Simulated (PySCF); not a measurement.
Rock-salt LiF: correlation energy from several methods in one and the same small orbital space (PySCF; 2 atoms at the zone centre, 8 electrons in 58 orbitals, empty ones MP2 natural orbitals of a TZ basis, lattice constant set to 3.90541 Å). Its volume lies 9 % below that of the crystal's usual cell. It tests the methods against each other and lies far from the crystal's limit.

```tsv
method	E_corr (eV per atom)	share of CCSDT(Q) (%)	difference (meV)
MP2	-3.1618	92.4	259
CCSD	-3.3620	98.3	59
CCSD(T)	-3.4151	99.8	6
CCSDT	-3.4187	99.9	2
CCSDT(Q)	-3.4212	100.0	0
```

MP2, (T) and (Q) use filled levels shifted down by the Madelung term, which in so small a cell is a large part of the gap, so these rows hang on it.

CCSDT(Q) is the highest level reached here, not an exact value.
